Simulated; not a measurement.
Input file:

```yaml
crystal:
  periodic: [false, false, false]
  atoms:
    - {symbol: B, position_ang: [0.000000, 0.000000, 1.564300]}
    - {symbol: C, position_ang: [0.000000, 0.000000, 0.167100]}
    - {symbol: Ge, position_ang: [0.000000, 0.000000, -1.731400]}
basis:
  gaussian: {orbitals: cc-pVDZ}
magnetization: {spin_polarized: false, initial_magnetization: 3}
correlation: {active_space: {ras: {orbitals: [9, 3, 32], electrons: 41, max_holes: 2, max_particles: 2}, fixed_orbitals: true}}
scf: {lower_state_search: off}
```

```sh
$ dft run in.yaml --threads 1 --pin off --events-out ev --progress --plain --max-ram 2393MiB
```

Task: How does this run end?

Result: Stopped by an error. The settings were drawn as a stress test.
```
these checks for a lower state are left out or cut short: stability, starts, cluster_reference, orbital_swaps, neighbouring_geometries, increment
597 factors; integrals over basis functions are off by at most 7.4e-4 eV
mean field evaluation 1: about -58167.0659 eV, gradient 1.4e1 eV
mean field evaluation 2: about -58167.1214 eV, gradient 1.4e1 eV
mean field evaluation 4: about -58169.0970 eV, gradient 4.2e0 eV
mean field evaluation 8: about -58169.3042 eV, gradient 6.3e-1 eV
mean field evaluation 16: about -58169.3105 eV, gradient 1.5e-2 eV
mean field evaluation 32: about -58169.6347 eV, gradient 3.3e-6 eV
mean field -58169.63471426 eV, -2137.6946469547 hartree, gradient 3.3e-6 eV, S^2 3.750000; 0 other end points of the search recorded, 0 dependent functions left out
reference -58169.63471426 eV, -2137.6946469547 hartree; 23, 20 occupied and 32, 35 virtual orbitals, 597 factors
Error: 1 states are sought, and the space of determinants holds 0 states of this symmetry and spin
```

The calculation behind this (3 atoms in its input) lasted 0.72 s of wall time on one thread of Arm Neoverse V2. The host was shared with other jobs. The program was a development build.
